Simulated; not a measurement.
Input file:

```yaml
crystal:
  periodic: [false, false, false]
  atoms:
    - {symbol: O, position_ang: [0.000097, -0.255729, 1.012341]}
    - {symbol: B, position_ang: [-0.000206, -0.182340, -0.298446]}
    - {symbol: Si, position_ang: [0.000052, -0.146758, -2.200308]}
    - {symbol: H, position_ang: [0.000057, 0.584827, 1.486413]}
basis:
  gaussian: {orbitals: def2-SVP}
total_charge: 1
magnetization: {spin_polarized: true, initial_magnetization: 1}
hamiltonian: {xc: {name: PBE}}
correlation: {method: bccd_t, electrons: outside_noble_gas}
output: {forces: true}
```

```sh
$ dft run in.yaml --threads 1 --pin off --events-out ev --progress --plain --max-ram 2393MiB
```

Q: Roughly how long does this take on 1 thread of Arm Neoverse V2, shared host, and how much host memory?

A: 13 s wall and 0.26 GiB.

```
491 factors; integrals over basis functions are off by at most 1.2e-3 eV
mean field evaluation 1: about -10577.7939 eV, gradient 6.5e1 eV
mean field evaluation 2: about -10577.7879 eV, gradient 6.5e1 eV
mean field evaluation 4: about -10590.0097 eV, gradient 2.4e1 eV
mean field evaluation 8: about -10595.4770 eV, gradient 4.1e-1 eV
mean field evaluation 16: about -10595.4742 eV, gradient 3.4e-4 eV
mean field evaluation 32: about -10594.7309 eV, gradient 3.5e0 eV
mean field evaluation 64: about -10495.5738 eV, gradient 6.7e1 eV
mean field -10595.47423355 eV, -389.3764962124 hartree, gradient 3.3e-6 eV, S^2 0.754014; 6 other end points of the search recorded, 0 dependent functions left out
7 core orbitals not correlated: weight in the atoms' cores, before any rotation towards them, 1.000 or more for the frozen orbitals, at most 0.000 for the correlated occupied ones
reference -10572.97250980 eV, -388.5495731168 hartree; 7, 6 occupied and 37, 38 virtual orbitals, 491 factors
second order -8.85902753 eV of doubles, -0.49154791 eV of singles
cycle   1  -9.12746163 eV  change    2.0e-1 eV  update   1.2e-1
cycle   2  -9.46812191 eV  change   -3.4e-1 eV  update   6.2e-2
cycle   3  -9.60655952 eV  change   -1.4e-1 eV  update   1.9e-2
...
cycle  17  -9.62030208 eV  change   -1.1e-7 eV  update   5.7e-7
cycle  18  -9.62030199 eV  change    8.8e-8 eV  update   3.6e-7
cycle  19  -9.62030190 eV  change    9.4e-8 eV  update   3.0e-7
cycle  20  -9.62030194 eV  change   -4.0e-8 eV  update   2.7e-7
cycle   1  -9.62030139 eV  update   2.6e-7
cycle   2  -9.62030148 eV  change   -9.6e-8 eV  update   2.3e-7
cycle   3  -9.62030144 eV  change    4.5e-8 eV  update   2.2e-7
cycle   4  -9.62030152 eV  change   -8.5e-8 eV  update   2.1e-7
cycle   5  -9.62030157 eV  change   -4.9e-8 eV  update   1.6e-7
cycle   6  -9.62030152 eV  change    5.0e-8 eV  update   9.2e-8
perturbative correction -0.31741022 eV, -0.0116646103 hartree
the calculation of the forces begins
Total energy: -10582.91022154 eV, -388.9147772872 hartree
Atom 0 at     0.000097    -0.255729     1.012341 Å, force    -0.000740    -0.148089    -2.436227 eV/Å
Atom 1 at    -0.000206    -0.182340    -0.298446 Å, force     0.000572    -0.326900     4.195072 eV/Å
Atom 2 at     0.000052    -0.146758    -2.200308 Å, force     0.000141     0.018370    -2.400934 eV/Å
Atom 3 at     0.000057     0.584827     1.486413 Å, force     0.000027     0.456619     0.642089 eV/Å
Dipole moment:    -0.000134     0.324683     0.096049 e Å
```

Forces (eV/Å):
```
O   -0.001 -0.148 -2.436
B    0.001 -0.327  4.195
Si   0.000  0.018 -2.401
H    0.000  0.457  0.642
```
